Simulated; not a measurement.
CH$_{3}$O (SMILES C[O]), doublet, at a GFN2-xTB geometry. Base run: B3LYP/STO-3G.

Input for the program:
Input:
```yaml
crystal:
  periodic: [false, false, false]
  atoms:
    - {symbol: C, position_ang: [0.00737565, -0.54258092, -0.03551608]}
    - {symbol: O, position_ang: [-0.02399647, 0.76721111, 0.02617374]}
    - {symbol: H, position_ang: [1.05649778, -0.91275134, 0.04462160]}
    - {symbol: H, position_ang: [-0.43522191, -0.98812215, 0.88627883]}
    - {symbol: H, position_ang: [-0.47355799, -0.98132992, -0.92719387]}
basis:
  gaussian:
    orbitals: STO-3G
hamiltonian:
  xc: b3lyp
magnetization: {spin_polarized: true, initial_magnetization: 1}
```

The base run was repeated with changes; each row names its change, and settings that it needs were set with it.

```tsv
change	ΔE vs base (kcal/mol)	<S^2>
base	0.000	0.752
charge = 0; multiplicity = 6	700.8	8.753
charge = 2; multiplicity = 2; reference = restricted open-shell	709.5	0.750
charge = 2; multiplicity = 2	708.1	0.846
reference = restricted open-shell	0.409	0.750
charge = 1; multiplicity = 1	240.3	0.000
charge = 1; multiplicity = 3	193.0	2.006
charge = 0; multiplicity = 4	299.2	3.752
charge = -1; multiplicity = 1	114.5	0.000
```

All states are at the same geometry, so the differences are vertical. Another spin state of an ion may lie lower. Anions depend strongly on diffuse functions, and one that lies above the neutral species isn't bound at this level. A row whose <S^2> is well above S(S+1) is a mixture of spin states.
